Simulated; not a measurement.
Input file:

```yaml
crystal:
  periodic: [false, false, false]
  atoms:
    - {symbol: Si, position_ang: [0.000000, -0.071354, 1.278662]}
    - {symbol: Al, position_ang: [0.000000, 0.009012, -1.366639]}
    - {symbol: H, position_ang: [0.000000, 1.746987, 0.954557]}
basis:
  gaussian: {orbitals: 6-31G}
magnetization: {spin_polarized: false}
correlation: {method: ccsdtq, electrons: outside_noble_gas}
```

```sh
$ dft run in.yaml --threads 1 --pin off --events-out ev --progress --plain --max-ram 2393MiB
```

Output:

```
565 factors; integrals over basis functions are off by at most 1.4e-7 eV
mean field evaluation 1: about -14454.1730 eV, gradient 9.8e0 eV
mean field evaluation 2: about -14454.1741 eV, gradient 9.8e0 eV
mean field evaluation 4: about -14455.0471 eV, gradient 8.6e-1 eV
mean field evaluation 8: about -14455.0583 eV, gradient 2.7e-3 eV
mean field evaluation 16: about -14455.9431 eV, gradient 3.2e0 eV
mean field evaluation 32: about -14455.0583 eV, gradient 1.2e-2 eV
mean field evaluation 64: about -14456.0452 eV, gradient 2.4e-1 eV
mean field evaluation 96: about -14437.8168 eV, gradient 1.7e1 eV
mean field evaluation 128: about -14456.0494 eV, gradient 8.3e-4 eV
mean field evaluation 160: about -14441.3868 eV, gradient 1.2e1 eV
mean field -14456.04939080 eV, -531.2500164496 hartree, gradient 1.7e-6 eV, S^2 0.000000; 8 other end points of the search recorded, 0 dependent functions left out; unrestricted orbitals would lower it
determinant -14456.04939080 eV, -531.2500164496 hartree, with singles and doubles -14458.75687004 eV, -531.3495144767 hartree
determinant -14455.05827320 eV, -531.2135935498 hartree, with singles and doubles -14458.46915231 eV, -531.3389410449 hartree
determinant -14456.04939080 eV, -531.2500164496 hartree, with singles and doubles -14458.75980338 eV, -531.3496222747 hartree
determinant -14455.05827320 eV, -531.2135935498 hartree, with singles and doubles -14458.48832347 eV, -531.3396455722 hartree
10 core orbitals not correlated: weight in the atoms' cores, before any rotation towards them, 1.000 or more for the frozen orbitals, at most 0.000 for the correlated occupied ones
reference -14456.04939080 eV, -531.2500164496 hartree; 4, 4 occupied and 14, 14 virtual orbitals, 565 factors
second order -1.82471503 eV of doubles, -0.00000000 eV of singles
...
cycle  21  -2.81774317 eV  change   -7.2e-6 eV  update   2.0e-5
cycle  22  -2.81773951 eV  change    3.7e-6 eV  update   1.3e-5
cycle  23  -2.81773044 eV  change    9.1e-6 eV  update   8.8e-6
cycle  24  -2.81772793 eV  change    2.5e-6 eV  update   6.5e-6
cycle  25  -2.81773065 eV  change   -2.7e-6 eV  update   4.4e-6
cycle  26  -2.81773443 eV  change   -3.8e-6 eV  update   2.6e-6
cycle  27  -2.81773750 eV  change   -3.1e-6 eV  update   2.0e-6
cycle  28  -2.81773770 eV  change   -2.0e-7 eV  update   1.5e-6
cycle  29  -2.81773754 eV  change    1.6e-7 eV  update   8.4e-7
cycle  30  -2.81773760 eV  change   -6.3e-8 eV  update   5.9e-7
Total energy: -14458.86712840 eV, -531.3535663965 hartree
```

Ran on 1 thread of Arm Neoverse V1, shared host: 9 s wall, 0.12 GiB peak host memory.
